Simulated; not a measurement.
Input (B3LYP-D3(BJ)/def2-TZVP):

Input:
```yaml
crystal:
  periodic: [false, false, false]
  atoms:
    - {symbol: C, position_ang: [-0.94648537, -0.09903776, -0.10035211]}
    - {symbol: C, position_ang: [0.48024036, 0.00850638, 0.08368003]}
    - {symbol: C, position_ang: [1.66172209, 0.12365981, 0.20851451]}
    - {symbol: H, position_ang: [-1.14943086, -0.97869424, -0.72205752]}
    - {symbol: H, position_ang: [-1.36382373, 0.79726584, -0.62888461]}
    - {symbol: H, position_ang: [-1.43011014, -0.24711911, 0.86451930]}
    - {symbol: H, position_ang: [2.72850526, 0.26844895, 0.38916769]}
basis:
  gaussian:
    orbitals: def2-TZVP
hamiltonian:
  xc: b3lyp
  dispersion: d3bj
total_charge: -1
magnetization: {spin_polarized: true, initial_magnetization: 1}
relax: {f_tol: 0.002, max_steps: 150}
```

Output:

```
WARN dft: RAYON_NUM_THREADS=1 ignored (pool sized by the plan → 1); use --threads N
Functional definition: B3LYP
integrals: 0.03 GiB planned
716 factors; their error is unknown
mean field: 0.39 GiB planned
mean field evaluation 1: about -3167.4612 eV, gradient 3.1e1 eV
mean field evaluation 2: about -3159.6626 eV, gradient 4.7e1 eV
mean field evaluation 4: about -3172.6360 eV, gradient 7.3e0 eV
mean field evaluation 8: about -3172.9972 eV, gradient 5.5e-1 eV
mean field evaluation 16: about -3172.9991 eV, gradient 7.7e-3 eV
mean field evaluation 32: about -3172.9991 eV, gradient 2.5e-5 eV
mean field evaluation 64: about -3172.8765 eV, gradient 9.9e-1 eV
integrals: 0.10 GiB planned
a density is far from that of the atoms, so the factors are made again for it
939 factors; integrals over basis functions are off by at most 3.3e-4 eV
mean field: 0.48 GiB planned
mean field -3172.99913269 eV, -116.6055673903 hartree, gradient 9.4e-6 eV, S^2 0.750620; 0 other end points of the search recorded, 0 dependent functions left out
the calculation of the forces begins
reference -3172.99938265 eV, -116.6055765762 hartree; 12, 11 occupied and 105, 106 virtual orbitals, 939 factors
relax step   1: F+E_penalty+E_count = -3173.15495083 eV  Δ(F+E_penalty+E_count) = +0.000e0 eV  max|allowed force component| = 2.662e0 eV/Å  Δτ_max = 0.0000 Å  (215 SCF iters, accepted)
these checks for a lower state are left out or cut short: starts, cluster_reference, orbital_swaps, neighbouring_geometries, increment
integrals: 0.03 GiB planned
716 factors; their error is unknown
mean field: 0.39 GiB planned
mean field -3173.06962514 eV, -116.6081579402 hartree, gradient 1.3e-5 eV, S^2 0.750751; 0 other end points of the search recorded, 0 dependent functions left out
the calculation of the forces begins
reference -3173.06986004 eV, -116.6081665725 hartree; 12, 11 occupied and 105, 106 virtual orbitals, 716 factors
relax step   2: F+E_penalty+E_count = -3173.22444999 eV  Δ(F+E_penalty+E_count) = -6.950e-2 eV  max|allowed force component| = 8.317e-1 eV/Å  Δτ_max = 0.0368 Å  (58 SCF iters, accepted)
these checks for a lower state are left out or cut short: starts, cluster_reference, orbital_swaps, neighbouring_geometries, increment
integrals: 0.03 GiB planned
716 factors; their error is unknown
mean field: 0.39 GiB planned
mean field -3173.16160660 eV, -116.6115381963 hartree, gradient 1.6e-5 eV, S^2 0.751452; 0 other end points of the search recorded, 0 dependent functions left out
the calculation of the forces begins
reference -3173.16183990 eV, -116.6115467701 hartree; 12, 11 occupied and 105, 106 virtual orbitals, 716 factors
relax step   3: F+E_penalty+E_count = -3173.31504851 eV  Δ(F+E_penalty+E_count) = -9.060e-2 eV  max|allowed force component| = 1.285e0 eV/Å  Δτ_max = 0.0918 Å  (50 SCF iters, accepted)
these checks for a lower state are left out or cut short: starts, cluster_reference, orbital_swaps, neighbouring_geometries, increment
integrals: 0.03 GiB planned
716 factors; their error is unknown
mean field: 0.39 GiB planned
mean field evaluation 96: about -3173.2402 eV, gradient 9.1e-1 eV
mean field -3173.26347371 eV, -116.6152817434 hartree, gradient 7.8e-6 eV, S^2 0.753185; 0 other end points of the search recorded, 0 dependent functions left out
the calculation of the forces begins
reference -3173.26371303 eV, -116.6152905384 hartree; 12, 11 occupied and 105, 106 virtual orbitals, 716 factors
relax step   4: F+E_penalty+E_count = -3173.41523177 eV  Δ(F+E_penalty+E_count) = -1.002e-1 eV  max|allowed force component| = 3.315e0 eV/Å  Δτ_max = 0.1954 Å  (46 SCF iters, accepted)
these checks for a lower state are left out or cut short: starts, cluster_reference, orbital_swaps, neighbouring_geometries, increment
integrals: 0.03 GiB planned
716 factors; their error is unknown
mean field: 0.39 GiB planned
mean field -3173.42098765 eV, -116.6210702741 hartree, gradient 8.7e-5 eV, S^2 0.753440; 0 other end points of the search recorded, 0 dependent functions left out
[...]
the calculation of the forces begins
reference -3173.42122679 eV, -116.6210790625 hartree; 12, 11 occupied and 105, 106 virtual orbitals, 716 factors
relax step   5: F+E_penalty+E_count = -3173.57399369 eV  Δ(F+E_penalty+E_count) = -1.588e-1 eV  max|allowed force component| = 2.212e0 eV/Å  Δτ_max = 0.0925 Å  (39 SCF iters, accepted)
these checks for a lower state are left out or cut short: starts, cluster_reference, orbital_swaps, neighbouring_geometries, increment
integrals: 0.03 GiB planned
716 factors; their error is unknown
mean field: 0.39 GiB planned
mean field -3173.63754037 eV, -116.6290284399 hartree, gradient 1.1e-5 eV, S^2 0.753983; 0 other end points of the search recorded, 0 dependent functions left out
the calculation of the forces begins
reference -3173.63778444 eV, -116.6290374091 hartree; 12, 11 occupied and 105, 106 virtual orbitals, 716 factors
relax step   6: F+E_penalty+E_count = -3173.79368879 eV  Δ(F+E_penalty+E_count) = -2.197e-1 eV  max|allowed force component| = 9.653e-1 eV/Å  Δτ_max = 0.1951 Å  (44 SCF iters, accepted)
these checks for a lower state are left out or cut short: starts, cluster_reference, orbital_swaps, neighbouring_geometries, increment
integrals: 0.03 GiB planned
716 factors; their error is unknown
mean field: 0.39 GiB planned
mean field evaluation 128: about -3173.7204 eV, gradient 8.3e-6 eV
mean field -3173.72043295 eV, -116.6320746861 hartree, gradient 8.3e-6 eV, S^2 0.754525; 0 other end points of the search recorded, 0 dependent functions left out
the calculation of the forces begins
reference -3173.72066927 eV, -116.6320833707 hartree; 12, 11 occupied and 105, 106 virtual orbitals, 716 factors
relax step   7: F+E_penalty+E_count = -3173.87897257 eV  Δ(F+E_penalty+E_count) = -8.528e-2 eV  max|allowed force component| = 1.059e0 eV/Å  Δτ_max = 0.1949 Å  (40 SCF iters, accepted)
these checks for a lower state are left out or cut short: starts, cluster_reference, orbital_swaps, neighbouring_geometries, increment
integrals: 0.03 GiB planned
716 factors; their error is unknown
mean field: 0.39 GiB planned
mean field -3173.86726158 eV, -116.6374705385 hartree, gradient 2.3e-5 eV, S^2 0.754967; 0 other end points of the search recorded, 0 dependent functions left out
the calculation of the forces begins
reference -3173.86749035 eV, -116.6374789456 hartree; 12, 11 occupied and 105, 106 virtual orbitals, 716 factors
relax step   8: F+E_penalty+E_count = -3174.02758623 eV  Δ(F+E_penalty+E_count) = -1.486e-1 eV  max|allowed force component| = 7.004e-1 eV/Å  Δτ_max = 0.2000 Å  (43 SCF iters, accepted)
these checks for a lower state are left out or cut short: starts, cluster_reference, orbital_swaps, neighbouring_geometries, increment
integrals: 0.03 GiB planned
716 factors; their error is unknown
mean field: 0.39 GiB planned
mean field -3173.84468940 eV, -116.6366410263 hartree, gradient 1.8e-5 eV, S^2 0.755364; 0 other end points of the search recorded, 0 dependent functions left out
the calculation of the forces begins
reference -3173.84490958 eV, -116.6366491175 hartree; 12, 11 occupied and 105, 106 virtual orbitals, 716 factors
relax step   9: F+E_penalty+E_count = -3174.00586544 eV  Δ(F+E_penalty+E_count) = +2.172e-2 eV  max|allowed force component| = 1.117e0 eV/Å  Δτ_max = 0.1878 Å  (44 SCF iters, rejected (line search))
these checks for a lower state are left out or cut short: starts, cluster_reference, orbital_swaps, neighbouring_geometries, increment
integrals: 0.03 GiB planned
716 factors; their error is unknown
mean field: 0.39 GiB planned
mean field -3173.89882613 eV, -116.6386305145 hartree, gradient 7.8e-5 eV, S^2 0.755280; 0 other end points of the search recorded, 0 dependent functions left out
the calculation of the forces begins
reference -3173.89905082 eV, -116.6386387715 hartree; 12, 11 occupied and 105, 106 virtual orbitals, 716 factors
relax step  10: F+E_penalty+E_count = -3174.05951249 eV  Δ(F+E_penalty+E_count) = -3.193e-2 eV  max|allowed force component| = 2.050e-1 eV/Å  Δτ_max = 0.0915 Å  (40 SCF iters, accepted)
these checks for a lower state are left out or cut short: starts, cluster_reference, orbital_swaps, neighbouring_geometries, increment
integrals: 0.03 GiB planned
716 factors; their error is unknown
mean field: 0.39 GiB planned
mean field -3173.90018794 eV, -116.6386805598 hartree, gradient 1.6e-5 eV, S^2 0.755200; 0 other end points of the search recorded, 0 dependent functions left out
the calculation of the forces begins
reference -3173.90041071 eV, -116.6386887467 hartree; 12, 11 occupied and 105, 106 virtual orbitals, 716 factors
relax step  11: F+E_penalty+E_count = -3174.06154269 eV  Δ(F+E_penalty+E_count) = -2.030e-3 eV  max|allowed force component| = 2.085e-1 eV/Å  Δτ_max = 0.0391 Å  (38 SCF iters, accepted)
these checks for a lower state are left out or cut short: starts, cluster_reference, orbital_swaps, neighbouring_geometries, increment
integrals: 0.03 GiB planned
716 factors; their error is unknown
mean field: 0.39 GiB planned
mean field evaluation 160: about -3173.9041 eV, gradient 5.3e-1 eV
mean field -3173.90081073 eV, -116.6387034472 hartree, gradient 1.2e-5 eV, S^2 0.755203; 0 other end points of the search recorded, 0 dependent functions left out
the calculation of the forces begins
reference -3173.90103396 eV, -116.6387116507 hartree; 12, 11 occupied and 105, 106 virtual orbitals, 716 factors
relax step  12: F+E_penalty+E_count = -3174.06212373 eV  Δ(F+E_penalty+E_count) = -5.810e-4 eV  max|allowed force component| = 1.478e-1 eV/Å  Δτ_max = 0.0065 Å  (39 SCF iters, accepted)
these checks for a lower state are left out or cut short: starts, cluster_reference, orbital_swaps, neighbouring_geometries, increment
integrals: 0.03 GiB planned
716 factors; their error is unknown
mean field: 0.39 GiB planned
mean field -3173.90102615 eV, -116.6387113635 hartree, gradient 1.4e-5 eV, S^2 0.755212; 0 other end points of the search recorded, 0 dependent functions left out
the calculation of the forces begins
reference -3173.90124924 eV, -116.6387195621 hartree; 12, 11 occupied and 105, 106 virtual orbitals, 716 factors
relax step  13: F+E_penalty+E_count = -3174.06234508 eV  Δ(F+E_penalty+E_count) = -2.213e-4 eV  max|allowed force component| = 1.729e-2 eV/Å  Δτ_max = 0.0030 Å  (39 SCF iters, accepted)
these checks for a lower state are left out or cut short: starts, cluster_reference, orbital_swaps, neighbouring_geometries, increment
integrals: 0.03 GiB planned
716 factors; their error is unknown
mean field: 0.39 GiB planned
mean field -3173.90103863 eV, -116.6387118222 hartree, gradient 1.3e-5 eV, S^2 0.755212; 0 other end points of the search recorded, 0 dependent functions left out
the calculation of the forces begins
reference -3173.90126160 eV, -116.6387200163 hartree; 12, 11 occupied and 105, 106 virtual orbitals, 716 factors
relax step  14: F+E_penalty+E_count = -3174.06236029 eV  Δ(F+E_penalty+E_count) = -1.521e-5 eV  max|allowed force component| = 9.935e-3 eV/Å  Δτ_max = 0.0018 Å  (40 SCF iters, accepted)
these checks for a lower state are left out or cut short: starts, cluster_reference, orbital_swaps, neighbouring_geometries, increment
integrals: 0.03 GiB planned
716 factors; their error is unknown
mean field: 0.39 GiB planned
mean field -3173.90102880 eV, -116.6387114609 hartree, gradient 2.5e-5 eV, S^2 0.755212; 0 other end points of the search recorded, 0 dependent functions left out
the calculation of the forces begins
reference -3173.90125170 eV, -116.6387196525 hartree; 12, 11 occupied and 105, 106 virtual orbitals, 716 factors
relax step  15: F+E_penalty+E_count = -3174.06236141 eV  Δ(F+E_penalty+E_count) = -1.122e-6 eV  max|allowed force component| = 3.574e-3 eV/Å  Δτ_max = 0.0014 Å  (29 SCF iters, accepted)
these checks for a lower state are left out or cut short: starts, cluster_reference, orbital_swaps, neighbouring_geometries, increment
integrals: 0.03 GiB planned
716 factors; their error is unknown
mean field: 0.39 GiB planned
mean field evaluation 192: about -3173.9010 eV, gradient 1.4e-5 eV
mean field -3173.90102711 eV, -116.6387113990 hartree, gradient 1.4e-5 eV, S^2 0.755212; 0 other end points of the search recorded, 0 dependent functions left out
the calculation of the forces begins
reference -3173.90125003 eV, -116.6387195911 hartree; 12, 11 occupied and 105, 106 virtual orbitals, 716 factors
relax step  16: F+E_penalty+E_count = -3174.06236269 eV  Δ(F+E_penalty+E_count) = -1.281e-6 eV  max|allowed force component| = 4.581e-4 eV/Å  Δτ_max = 0.0006 Å  (28 SCF iters, accepted)
integrals: 0.03 GiB planned
716 factors; their error is unknown
mean field: 0.39 GiB planned
mean field -3173.90102711 eV, -116.6387113990 hartree, gradient 1.4e-5 eV, S^2 0.755212; 1 other end points of the search recorded, 0 dependent functions left out
the calculation of the forces begins
reference -3173.90125003 eV, -116.6387195911 hartree; 12, 11 occupied and 105, 106 virtual orbitals, 716 factors
Total energy: -3174.06258561 eV, -116.6446485642 hartree
Atom 0 at    -0.812315    -0.142730    -0.070666 Å, force     0.000017    -0.000204     0.000205 eV/Å
Atom 1 at     0.537713    -0.607926     0.378548 Å, force    -0.000080     0.000175    -0.000112 eV/Å
Atom 2 at     1.732129    -0.154067     0.378822 Å, force    -0.000230     0.000158    -0.000213 eV/Å
Atom 3 at    -1.255874    -0.820262    -0.813426 Å, force     0.000156     0.000116    -0.000226 eV/Å
Atom 4 at    -0.789928     0.873326    -0.532117 Å, force     0.000200    -0.000104    -0.000287 eV/Å
Atom 5 at    -1.531055    -0.099769     0.759406 Å, force    -0.000087     0.000004     0.000458 eV/Å
Atom 6 at     2.099947     0.824458    -0.005980 Å, force     0.000025    -0.000146     0.000175 eV/Å
Dipole moment:    -0.808706     0.267772    -0.264124 e Å
```
